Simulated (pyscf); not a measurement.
gallane (GaH₃) + hydrogen chloride (HCl) → Cl–GaH₂ + hydrogen (H₂) (four-centre exchange; singlet surface; Ga–H, Cl–H broken, Cl–Ga, H–H formed). Structures and frequencies: ωB97X-D3(BJ)/def2-SVP in PySCF. Energies in kJ/mol from the separated reactants.

| level | barrier | reaction energy |
|---|---|---|
| ωB97X-D3(BJ)/def2-TZVP | (withheld) | (withheld) |
| r²SCAN/def2-TZVP | -14.3 | -121.1 |
| PBE0-D3(BJ)/def2-TZVP | (withheld) | -114.5 |
| M06-2X/def2-TZVP | -0.3 | -132.9 |
| ωB97M-D3(BJ)/def2-TZVP | 14.5 | -110.6 |
| HF/def2-TZVP | 70.5 | -111.2 |

Q: Complete the blanks.

A: 
- ωB97X-D3(BJ)/def2-TZVP, barrier: 4.0
- ωB97X-D3(BJ)/def2-TZVP, reaction energy: -122.9
- PBE0-D3(BJ)/def2-TZVP, barrier: -6.5

On the reactant side the descent ends in a complex, 30.9 kJ/mol under the separated species and 34.8 kJ/mol under the saddle at ωB97X-D3(BJ)/def2-TZVP. At r²SCAN, PBE0-D3(BJ) and, by only 0.3 kJ/mol, M06-2X the saddle lies under the separated reactants, which points to a path from their complex (located at ωB97X-D3(BJ) alone). This is the saddle that the search found; another between the same sides may lie lower. Elements up to Kr have no core potential and no relativistic terms here.
